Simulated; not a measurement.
Two structures of C₂H₄OS, closed shell, reached by relaxing down either side of one saddle point (PBE0-D4/def2-TZVP). Energies are electronic, without zero-point energy. Program: an electronic-structure code. Basis: def2-TZVPP and def2-QZVPP. Cores are frozen in the correlated methods. Extrapolation: Hartree–Fock as exp(−7.88 √X), correlation as X^−2.97. First:

```json
{"atom": "H1", "x (Å)": "-1.1242", "y (Å)": "-0.1239", "z (Å)": "-1.3858"}
{"atom": "C2", "x (Å)": "-0.3883", "y (Å)": "-0.4033", "z (Å)": "-0.6333"}
{"atom": "C3", "x (Å)": "-0.0943", "y (Å)": "0.7935", "z (Å)": "0.2263"}
{"atom": "S4", "x (Å)": "1.0963", "y (Å)": "0.5666", "z (Å)": "1.5444"}
{"atom": "O5", "x (Å)": "-0.6007", "y (Å)": "1.8680", "z (Å)": "0.0819"}
{"atom": "H6", "x (Å)": "-0.7757", "y (Å)": "-1.2212", "z (Å)": "-0.0221"}
{"atom": "H7", "x (Å)": "0.5252", "y (Å)": "-0.7515", "z (Å)": "-1.1201"}
{"atom": "H8", "x (Å)": "1.3618", "y (Å)": "-0.7281", "z (Å)": "1.3086"}
```

Second:

| atom | x (Å) | y (Å) | z (Å) |
| --- | --- | --- | --- |
| H1 | -0.9649 | 1.4157 | -1.1383 |
| C2 | -0.1005 | -0.7823 | -0.5468 |
| C3 | -0.0230 | 0.3644 | 0.1255 |
| S4 | 0.7528 | 0.6229 | 1.6820 |
| O5 | -0.5385 | 1.5454 | -0.2849 |
| H6 | 0.3322 | -1.6942 | -0.1653 |
| H7 | -0.6072 | -0.8233 | -1.5045 |
| H8 | 1.1490 | -0.6485 | 1.8321 |

Task: Which bonds change from the first to the second?

Result: C₂H₄OS ([CH3][C]([O])[SH]) → C₂H₄OS (C=C(O)S); bonds formed: H1–O5; bonds broken: H1–C2.

Task: Give the saddle point's structure and its height above each. (Judge from chemistry; the value comes from the calculation.)

Result: Computed: 70.14 kcal/mol above the first and 51.04 kcal/mol above the second (CCSD(T) at an estimated basis limit (MP2 extrapolated from triple and quadruple zeta, plus CCSD(T) − MP2 in triple zeta)).
H1  (-1.081, 0.646, -0.939)
C2  (-0.346, -0.615, -0.591)
C3  (-0.006, 0.511, 0.199)
S4  (0.846, 0.654, 1.694)
O5  (-0.516, 1.573, -0.306)
H6  (-0.418, -1.611, -0.167)
H7  (0.149, -0.580, -1.562)
H8  (1.373, -0.579, 1.673)
(Å)

T1 diagnostic: at most 0.019.

Labels in which every atom is bracketed show which atoms are joined, not bond orders.

For scale, one of the runs: CCSD(T)/def2-TZVPP, 191 basis functions, launched by `dft run in.yaml --threads 2 --pin off --events-out ev --progress --plain --max-ram 4352MiB`. Hardware: 2 CPU threads of an Arm Neoverse N1, shared host. Wall time 110 s; peak host memory 2.1 GiB.
